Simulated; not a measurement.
Input (B3LYP-D3(BJ)/def2-TZVP):

Input:
```yaml
crystal:
  periodic: [false, false, false]
  atoms:
    - {symbol: C, position_ang: [0.00052421, 0.75090801, -0.01854214]}
    - {symbol: C, position_ang: [-0.03651538, -0.76570562, 0.01022844]}
    - {symbol: O, position_ang: [1.01832841, 1.38083242, -0.02081776]}
    - {symbol: H, position_ang: [-1.00017982, 1.21825845, -0.03674483]}
    - {symbol: O, position_ang: [-1.05459658, -1.39479787, 0.03144311]}
    - {symbol: H, position_ang: [0.96405232, -1.23348627, 0.00968117]}
basis:
  gaussian:
    orbitals: def2-TZVP
hamiltonian:
  xc: b3lyp
  dispersion: d3bj
relax: {f_tol: 0.002, max_steps: 150}
```

Output:

```
WARN dft: RAYON_NUM_THREADS=4 ignored (pool sized by the plan → 4); use --threads N
Functional definition: B3LYP
integrals: 0.04 GiB planned
750 factors; their error is unknown
mean field: 0.43 GiB planned
mean field evaluation 1: about -6197.2042 eV, gradient 5.4e1 eV
mean field evaluation 2: about -6188.2064 eV, gradient 9.0e1 eV
mean field evaluation 4: about -6201.9851 eV, gradient 2.5e0 eV
mean field evaluation 8: about -6202.0007 eV, gradient 9.8e-2 eV
mean field evaluation 16: about -6202.0007 eV, gradient 1.2e-5 eV
mean field -6202.00069705 eV, -227.9193217494 hartree, gradient 1.2e-5 eV, S^2 0.000000; 0 other end points of the search recorded, 0 dependent functions left out
the calculation of the forces begins
reference -6202.00091577 eV, -227.9193297872 hartree; 15, 15 occupied and 121, 121 virtual orbitals, 750 factors
relax step   1: F+E_penalty+E_count = -6202.14555923 eV  Δ(F+E_penalty+E_count) = +0.000e0 eV  max|allowed force component| = 6.372e-1 eV/Å  Δτ_max = 0.0000 Å  (28 SCF iters, accepted)
these checks for a lower state are left out or cut short: starts, cluster_reference, orbital_swaps, neighbouring_geometries, increment
integrals: 0.04 GiB planned
750 factors; their error is unknown
mean field: 0.43 GiB planned
mean field -6202.00968102 eV, -227.9196519043 hartree, gradient 2.2e-5 eV, S^2 0.000000; 0 other end points of the search recorded, 0 dependent functions left out
the calculation of the forces begins
reference -6202.00989945 eV, -227.9196599315 hartree; 15, 15 occupied and 121, 121 virtual orbitals, 750 factors
relax step   2: F+E_penalty+E_count = -6202.15450521 eV  Δ(F+E_penalty+E_count) = -8.946e-3 eV  max|allowed force component| = 1.825e-1 eV/Å  Δτ_max = 0.0138 Å  (32 SCF iters, accepted)
these checks for a lower state are left out or cut short: starts, cluster_reference, orbital_swaps, neighbouring_geometries, increment
integrals: 0.04 GiB planned
750 factors; their error is unknown
mean field: 0.43 GiB planned
mean field -6202.00923377 eV, -227.9196354683 hartree, gradient 1.2e-5 eV, S^2 0.000000; 0 other end points of the search recorded, 0 dependent functions left out
the calculation of the forces begins
reference -6202.00945202 eV, -227.9196434887 hartree; 15, 15 occupied and 121, 121 virtual orbitals, 750 factors
relax step   3: F+E_penalty+E_count = -6202.15405220 eV  Δ(F+E_penalty+E_count) = +4.530e-4 eV  max|allowed force component| = 1.206e-1 eV/Å  Δτ_max = 0.0132 Å  (33 SCF iters, rejected (line search))
these checks for a lower state are left out or cut short: starts, cluster_reference, orbital_swaps, neighbouring_geometries, increment
integrals: 0.04 GiB planned
750 factors; their error is unknown
mean field: 0.43 GiB planned
mean field evaluation 32: about -6202.0079 eV, gradient 2.1e-3 eV
mean field -6202.01040237 eV, -227.9196784136 hartree, gradient 1.0e-5 eV, S^2 0.000000; 0 other end points of the search recorded, 0 dependent functions left out
the calculation of the forces begins
reference -6202.01062069 eV, -227.9196864364 hartree; 15, 15 occupied and 121, 121 virtual orbitals, 750 factors
relax step   4: F+E_penalty+E_count = -6202.15524199 eV  Δ(F+E_penalty+E_count) = -7.368e-4 eV  max|allowed force component| = 8.155e-3 eV/Å  Δτ_max = 0.0044 Å  (33 SCF iters, accepted)
these checks for a lower state are left out or cut short: starts, cluster_reference, orbital_swaps, neighbouring_geometries, increment
integrals: 0.04 GiB planned
750 factors; their error is unknown
mean field: 0.43 GiB planned
mean field -6202.01041862 eV, -227.9196790105 hartree, gradient 9.7e-6 eV, S^2 0.000000; 0 other end points of the search recorded, 0 dependent functions left out
the calculation of the forces begins
reference -6202.01063694 eV, -227.9196870339 hartree; 15, 15 occupied and 121, 121 virtual orbitals, 750 factors
relax step   5: F+E_penalty+E_count = -6202.15525231 eV  Δ(F+E_penalty+E_count) = -1.032e-5 eV  max|allowed force component| = 4.545e-3 eV/Å  Δτ_max = 0.0029 Å  (32 SCF iters, accepted)
these checks for a lower state are left out or cut short: starts, cluster_reference, orbital_swaps, neighbouring_geometries, increment
integrals: 0.04 GiB planned
750 factors; their error is unknown
mean field: 0.43 GiB planned
mean field -6202.01041585 eV, -227.9196789089 hartree, gradient 9.5e-6 eV, S^2 0.000000; 0 other end points of the search recorded, 0 dependent functions left out
the calculation of the forces begins
reference -6202.01063418 eV, -227.9196869322 hartree; 15, 15 occupied and 121, 121 virtual orbitals, 750 factors
relax step   6: F+E_penalty+E_count = -6202.15525335 eV  Δ(F+E_penalty+E_count) = -1.038e-6 eV  max|allowed force component| = 2.853e-4 eV/Å  Δτ_max = 0.0006 Å  (33 SCF iters, accepted)
integrals: 0.04 GiB planned
750 factors; their error is unknown
mean field: 0.43 GiB planned
mean field evaluation 64: about -6202.0079 eV, gradient 6.2e-2 eV
mean field -6202.01041585 eV, -227.9196789089 hartree, gradient 1.8e-5 eV, S^2 0.000000; 1 other end points of the search recorded, 0 dependent functions left out
the calculation of the forces begins
reference -6202.01063418 eV, -227.9196869322 hartree; 15, 15 occupied and 121, 121 virtual orbitals, 750 factors
Total energy: -6202.15547167 eV, -227.9250096120 hartree
Atom 0 at    -0.010173     0.754337    -0.018534 Å, force     0.000286     0.000176     0.000002 eV/Å
Atom 1 at    -0.025959    -0.769002     0.010249 Å, force    -0.000258    -0.000164     0.000012 eV/Å
Atom 2 at     1.019523     1.372094    -0.029944 Å, force    -0.000212    -0.000222    -0.000058 eV/Å
Atom 3 at    -1.010011     1.228672    -0.027706 Å, force    -0.000110    -0.000039     0.000057 eV/Å
Atom 4 at    -1.055651    -1.386759     0.022042 Å, force     0.000202     0.000227    -0.000067 eV/Å
Atom 5 at     0.973884    -1.243333     0.019141 Å, force     0.000092     0.000022     0.000054 eV/Å
Dipole moment:    -0.000002     0.000001    -0.000146 e Å
```
